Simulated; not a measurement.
Results of LDA (PAW) for fcc Rh.

Settings: plane-wave cutoff 520 eV, 18×18×18 k mesh, Fermi–Dirac smearing 0.1 eV, perturbation theory, force constants from a 6×6×6 q mesh, no spin polarisation, scalar-relativistic PAW data made under PBE.

Quasi-harmonic lattice constant against temperature at zero pressure (zero-point motion included); the last value is withheld.

```
T (K)  lattice constant (Å)
-----  --------------------
300                  3.7628
400                  3.7657
500                  3.7688
600                  3.7720
700                  3.7753
800                       ?
```

**Question.** Fit a straight line to the rows shown and predict the value at 800 K, and give the mean linear expansion coefficient over the rows shown.

**Answer.** Means: 500 K and 3.76892 Å. Σ(T − T̄)(y − ȳ) = 3.1300 and Σ(T − T̄)² = 100000, so the slope is 3.13e-05 Å/K. Divided by the mean, α = 8.3 × 10⁻⁶/K. At 800 K: 3.76892 + (3.13e-05) × 300 = 3.7783 Å. The run gives 3.7787 Å.

At 300 K the run's own coefficient is 7.6 × 10⁻⁶/K.

Anharmonicity beyond the change of volume is left out; the electrons' thermal excitations are included.
